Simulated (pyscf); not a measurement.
[O=Mo(=O)–Cl]• + H₂O -> [O=Mo(OH)(OH)–Cl]• (addition across a multiple bond or ene-type step; doublet surface; H–O broken, H–O, Mo–O formed). Single points on ωB97X-D3(BJ)/def2-SVP structures (PySCF, gas phase). Energies in eV from the separated reactants.

```csv
level,barrier,reaction energy
ωB97X-D3(BJ)/def2-TZVP,-0.26,-1.86
B3LYP-D3(BJ)/def2-TZVP,-0.17,-1.70
PBE0-D3(BJ)/def2-TZVP,-0.26,-1.74
M06-2X/def2-TZVP,-0.21,-1.74
ωB97M-D3(BJ)/def2-TZVP,-0.17,-1.73
HF/def2-TZVP,0.36,-1.78
```

On the reactant side the descent ends in an adduct with a Mo–O contact, 1.25 eV under the separated species and 0.98 eV under the saddle at ωB97X-D3(BJ)/def2-TZVP. At ωB97X-D3(BJ)/def2-TZVP, B3LYP-D3(BJ), PBE0-D3(BJ), M06-2X, ωB97M-D3(BJ) the saddle lies under the separated reactants, which points to a path from their complex (located at ωB97X-D3(BJ) alone). What is counted as formed (Mo–O) is already present as a longer contact in the reactant adduct; forming that adduct is a step of its own. This is the saddle that the search found; another between the same sides may lie lower. The HF row rests on a strongly spin-contaminated MoO₂Cl reactant (⟨S²⟩ = 1.42, where a pure doublet has 0.75), so its barrier and reaction energy are not those of a clean doublet. Every species is treated with a single determinant here, which doesn't show that one suffices; other states, and whether the spin sits on metal or ligand, were not checked. Elements past Kr carry the def2 core potentials, without spin-orbit coupling.
